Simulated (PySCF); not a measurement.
Lewis adducts of In(F)3. Gas-phase values, no solvent. One relaxed conformer stands for each flexible species; it need not be the lowest. Strings in code marks are SMILES.

The numbers are results of B3LYP-D3(BJ)/def2-TZVP // PBE0-D4/def2-SVP (PySCF), not measurements. B3LYP has the VWN-RPA correlation part, as in Gaussian. Excitations are Tamm–Dancoff values on a coarser integration grid. The basis has no diffuse functions, so Rydberg states are missing or too high.

```tsv
species	S1–T1 gap (TDA) (eV)	HOMO–LUMO gap (eV)	HOMO (eV)	S1 oscillator strength	S1 excitation (TDA) (eV)
free base H2O	–	(withheld)	(withheld)	–	–
adduct with pyridine	1.28	6.14	-8.77	(withheld)	5.60
free base CH3CN (`CC#N`)	1.39	(withheld)	-9.19	0.000	7.73
free base CH3OH (`OC`)	0.39	8.33	-7.65	0.000	6.94
```

**Question.** What belongs in the gaps?

**Answer.** 
- free base H2O, HOMO–LUMO gap (eV): 8.99
- free base H2O, HOMO (eV): -8.62
- adduct with pyridine, S1 oscillator strength: 0.054
- free base CH3CN (`CC#N`), HOMO–LUMO gap (eV): 9.63
